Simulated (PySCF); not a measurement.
**triplet C5H9N at 6 levels**

We compute a comparison of 6 runs (UB3LYP/6-31G*, UBHLYP/6-31G*, UBLYP/6-31G*, UPBE0/6-31G*, USVWN5/6-31G*, UTPSS/6-31G*) of triplet C5H9N. 

The results are computed with PySCF 2.14.0.

## 1. The molecule

The species is C5H9N (15 atoms), meant as a triplet with charge 0. As SMILES of the parent species, `C1=CCNCC1`. The shape is that of a GFN2-xTB optimisation. This is one conformer, not always the lowest. That shape belongs to the parent species and isn't relaxed for this state.

Bond lengths: C1–C2 1.323 Å, C2–C3 1.504 Å, C3–N4 1.454 Å, N4–C5 1.451 Å, C1–C6 1.500 Å, C5–C6 1.535 Å, C1–H7 1.082 Å, C2–H8 1.080 Å, C3–H9 1.093 Å, C3–H10 1.099 Å, N4–H11 1.017 Å, C5–H12 1.094 Å, C5–H13 1.093 Å, C6–H14 1.096 Å, C6–H15 1.092 Å. Some angles: C1–C2–C3 122.2°, C2–C1–C6 122.6°, C2–C3–N4 113.8°, C3–N4–C5 110.8°, N4–C5–C6 112.7°, C1–C6–C5 110.3°, C1–C2–H8 121.5°, C3–C2–H8 116.4°, C2–C1–H7 121.0°, C6–C1–H7 116.4°.

## 2. The energy at UB3LYP/6-31G(d) (spherical functions) (run 1)

run.py reads:

```python
from pyscf import gto, dft

mol = gto.Mole()
mol.atom = '''
C     -2.237133    -1.294084     0.650557
C     -0.206887    -1.940654     1.958380
C      2.339481    -0.772482     1.475347
N      2.499068     0.590464    -0.904669
C      0.295062     2.180914    -1.267042
C     -2.171258     0.661442    -1.401213
H     -4.044997    -2.179459     1.005410
H     -0.299465    -3.329131     3.452473
H      3.807949    -2.225606     1.503050
H      2.768808     0.568335     3.001490
H      2.593895    -0.672969    -2.349308
H      0.214352     3.488869     0.331855
H      0.562685     3.282889    -2.993515
H     -2.325176    -0.280379    -3.240049
H     -3.796384     1.921851    -1.222766
'''
mol.max_memory = 1860
mol.verbose = 4
mol.unit = 'bohr'
mol.spin = 2
mol.basis = '6-31g*'
mol.build()

mf = dft.UKS(mol)
mf.xc = 'b3lyp'
mf.conv_tol = 1e-10
mf.grids.level = 5
mf.kernel()
if not mf.converged:
    mf = mf.newton().run(mf.mo_coeff, mf.mo_occ)

e_final = mf.e_tot
print('E = %.10f Eh' % e_final)
```

Started as:

```sh
$ OMP_NUM_THREADS=1 python run.py
```

Output:

```text
PySCF version 2.14.0

[... 70 lines left out ...]
[... the frontier-level lines of each cycle are left out ...]
[... 11 lines left out ...]
[... 11 lines left out ...]
[... 11 lines left out ...]
[... 11 lines left out ...]
[... 11 lines left out ...]
[... 5 lines left out ...]

cycle= 13 E= -250.499171770119  delta_E= -2.08e-08  |g|= 3.16e-05  |ddm|= 0.00051


cycle= 14 E= -250.499171772687  delta_E= -2.57e-09  |g|= 1.28e-05  |ddm|= 0.000201


cycle= 15 E= -250.499171772981  delta_E= -2.94e-10  |g|= 4.08e-06  |ddm|= 6.57e-05


cycle= 16 E= -250.499171773013  delta_E= -3.15e-11  |g|= 1.07e-06  |ddm|= 2.61e-05


Extra cycle  E= -250.499171773012  delta_E= 1.02e-12  |g|= 8.57e-07  |ddm|= 2.76e-06
converged SCF energy = -250.499171773012  <S^2> = 2.006536  2S+1 = 3.0043542
E = -250.4991717730 Eh
```

It took 62 s on 1 thread of Intel Xeon 6975P-C (Granite Rapids), shared host; peak memory 0.56 GiB.

## 3. The energy at UBHLYP/6-31G(d) (spherical functions) (run 2)

mol.xyz reads:

```xyz
15
C5H9N
C     -1.183840    -0.684800     0.344260
C     -0.109480    -1.026950     1.036330
C      1.238000    -0.408780     0.780720
N      1.322450     0.312460    -0.478730
C      0.156140     1.154090    -0.670490
C     -1.148980     0.350020    -0.741490
H     -2.140520    -1.153320     0.532040
H     -0.158470    -1.761700     1.826970
H      2.015080    -1.177740     0.795380
H      1.465190     0.300750     1.588320
H      1.372630    -0.356120    -1.243200
H      0.113430     1.846230     0.175610
H      0.297760     1.737230    -1.584100
H     -1.230430    -0.148370    -1.714560
H     -2.008960     1.017000    -0.647060
```

job.py reads:

```python
from pyscf import gto, dft

molecule = gto.M(
    atom='mol.xyz',
    max_memory=1860,
    charge=0,
    basis='6-31g*',
    verbose=3,
    spin=2,
)

mf = dft.UKS(molecule, xc='bhandhlyp')
mf.grids.level = 5
mf.conv_tol = 1e-10
mf.kernel()
if not mf.converged:
    mf = mf.newton().run(mf.mo_coeff, mf.mo_occ)

etot = mf.e_tot
print('E(%s) = %.9f' % ('BHLYP', etot))
```

Started as:

```sh
$ OMP_NUM_THREADS=1 python job.py
```

Output:

```text
WARN: HOMO -0.0211251143244162 >= LUMO -0.266843294689945

WARN: HOMO 0.0348848536897721 >= LUMO -0.0903442357276356

WARN: HOMO -0.0424276821528204 >= LUMO -0.148799741005412

WARN: HOMO -0.0773859675950153 >= LUMO -0.120885400053302

WARN: HOMO -0.0839873730796161 >= LUMO -0.100530451904617

converged SCF energy = -250.348462422309  <S^2> = 2.0094702  2S+1 = 3.0063068
E(BHLYP) = -250.348462422
```

Run time: 62 s. Hardware: 1 thread of Intel Xeon 6975P-C (Granite Rapids), shared host; peak memory 0.56 GiB.

Run 3 isn't shown in full; the table further down has it.

## 4. A single-point energy at UPBE0/6-31G(d) (spherical functions) (run 4)

calc.py reads:

```python
from pyscf import gto, dft

molecule = gto.M(
    atom='''
C     -2.237133    -1.294084     0.650557
C     -0.206887    -1.940654     1.958380
C      2.339481    -0.772482     1.475347
N      2.499068     0.590464    -0.904669
C      0.295062     2.180914    -1.267042
C     -2.171258     0.661442    -1.401213
H     -4.044997    -2.179459     1.005410
H     -0.299465    -3.329131     3.452473
H      3.807949    -2.225606     1.503050
H      2.768808     0.568335     3.001490
H      2.593895    -0.672969    -2.349308
H      0.214352     3.488869     0.331855
H      0.562685     3.282889    -2.993515
H     -2.325176    -0.280379    -3.240049
H     -3.796384     1.921851    -1.222766
''',
    basis='6-31g*',
    verbose=4,
    spin=2,
    max_memory=1860,
    unit='bohr',
)

mf = dft.UKS(molecule)
mf.xc = 'pbe0'
mf.conv_tol = 1e-10
mf.grids.level = 5
mf.kernel()
if not mf.converged:
    mf = mf.newton().run(mf.mo_coeff, mf.mo_occ)

e_final = mf.e_tot
print('E(%s) = %.9f' % ('PBE0', e_final))
```

Started as:

```sh
$ OMP_NUM_THREADS=1 python calc.py
```

Output:

```text
PySCF version 2.14.0

[... 63 lines left out ...]
[... the frontier-level lines of each cycle are left out ...]
[... 11 lines left out ...]
[... 11 lines left out ...]
[... 11 lines left out ...]
[... 11 lines left out ...]
[... 11 lines left out ...]
[... 11 lines left out ...]
[... 5 lines left out ...]

cycle= 14 E= -250.204291756757  delta_E= -4.33e-09  |g|= 2.01e-05  |ddm|= 0.000203


cycle= 15 E= -250.204291757514  delta_E= -7.57e-10  |g|= 5.65e-06  |ddm|= 8.39e-05


cycle= 16 E= -250.20429175764  delta_E= -1.26e-10  |g|= 1.64e-06  |ddm|= 4.55e-05


cycle= 17 E= -250.204291757643  delta_E= -2.67e-12  |g|= 8.68e-07  |ddm|= 7.08e-06


Extra cycle  E= -250.204291757643  delta_E= -5.12e-13  |g|= 8.97e-07  |ddm|= 2e-06
converged SCF energy = -250.204291757643  <S^2> = 2.0081314  2S+1 = 3.005416
E(PBE0) = -250.204291758
```

It took 65 s on 1 thread of Intel Xeon 6975P-C (Granite Rapids), shared host; peak memory 0.56 GiB.

Run 5 isn't shown in full; the table further down has it.

## 5. A single-point energy at UTPSS/6-31G(d) (spherical functions) (run 6)

job.py reads:

```python
from pyscf import gto, dft

mol = gto.M(
    atom='''
C       -1.183840      -0.684800       0.344260
C       -0.109480      -1.026950       1.036330
C        1.238000      -0.408780       0.780720
N        1.322450       0.312460      -0.478730
C        0.156140       1.154090      -0.670490
C       -1.148980       0.350020      -0.741490
H       -2.140520      -1.153320       0.532040
H       -0.158470      -1.761700       1.826970
H        2.015080      -1.177740       0.795380
H        1.465190       0.300750       1.588320
H        1.372630      -0.356120      -1.243200
H        0.113430       1.846230       0.175610
H        0.297760       1.737230      -1.584100
H       -1.230430      -0.148370      -1.714560
H       -2.008960       1.017000      -0.647060
''',
    spin=2,
    verbose=3,
    basis='6-31g*',
    max_memory=1860,
)

calc0 = dft.UKS(mol, xc='tpss')
calc0.conv_tol = 1e-10
calc0.grids.level = 5
calc0.kernel()
if not calc0.converged:
    calc0 = calc0.newton().run(calc0.mo_coeff, calc0.mo_occ)

energy = calc0.e_tot
print('E(%s) = %.9f' % ('TPSS', energy))
```

Started as:

```sh
$ OMP_NUM_THREADS=1 python job.py
```

Output:

```text
WARN: HOMO -0.0837547004694321 >= LUMO -0.278134346956356

WARN: HOMO 0.0270176381926803 >= LUMO -0.133624622349711

WARN: HOMO -0.0205127785043522 >= LUMO -0.153614389949269

WARN: HOMO -0.02526487153713 >= LUMO -0.143900306383226

WARN: HOMO -0.0396785758072786 >= LUMO -0.151570949769371

WARN: HOMO -0.0423911497705749 >= LUMO -0.151490139550102

WARN: HOMO -0.0428160800861463 >= LUMO -0.152114322518508

WARN: HOMO -0.0426126104784141 >= LUMO -0.152163892934861

WARN: HOMO -0.0426229629132098 >= LUMO -0.152181169325008

WARN: HOMO -0.0425831591839296 >= LUMO -0.152162648438472

WARN: HOMO -0.042594271381919 >= LUMO -0.152158502482156

WARN: HOMO -0.0425986806717256 >= LUMO -0.152157573028505

WARN: HOMO -0.0426029605087961 >= LUMO -0.152159098056191

WARN: HOMO -0.0426023510250038 >= LUMO -0.152157814015098

WARN: HOMO -0.0426026480266897 >= LUMO -0.152158234983197

converged SCF energy = -250.543518325435  <S^2> = 2.0080288  2S+1 = 3.0053478
E(TPSS) = -250.543518325
```

Wall time 1.7 min (1 thread of Intel Xeon 6975P-C (Granite Rapids), shared host); peak memory 0.6 GiB.

## 6. All runs side by side

| run | level | energy (Eh) | dipole moment (D) | HOMO energy (eV) | ⟨S²⟩ | wall time |
| --- | --- | --- | --- | --- | --- | --- |
| 1 | UB3LYP/6-31G* (spherical functions) | -250.499172 | 1.01 | -2.06 | 2.007 | 62 s |
| 2 | UBHLYP/6-31G* (spherical functions) | -250.348462 | 1.17 | -3.55 | 2.009 | 62 s |
| 3 | UBLYP/6-31G* (spherical functions) | -250.355583 | 0.70 | -0.65 | 2.005 | 63 s |
| 4 | UPBE0/6-31G* (spherical functions) | -250.204292 | 1.08 | -2.44 | 2.008 | 65 s |
| 5 | USVWN5/6-31G* (spherical functions) | -248.202305 | 0.76 | -0.68 | 2.003 | 32 s |
| 6 | UTPSS/6-31G* (spherical functions) | -250.543518 | 0.85 | -1.16 | 2.008 | 1.7 min |

## 7. Summary of results

| quantity | value |
| --- | --- |
| run 6: total energy | -250.54352 Eh |
| run 6: dipole moment | 0.85 D |
| run 6: HOMO energy (highest over α and β) | -1.16 eV |
| run 6: ⟨S²⟩ | 2.008 |

The dipole moment (its size) runs from 0.70 D (UBLYP/6-31G*) to 1.17 D (UBHLYP/6-31G*). Totals of different functionals can't be ranked against each other. All runs together took 6.4 min, the longest 1.7 min.
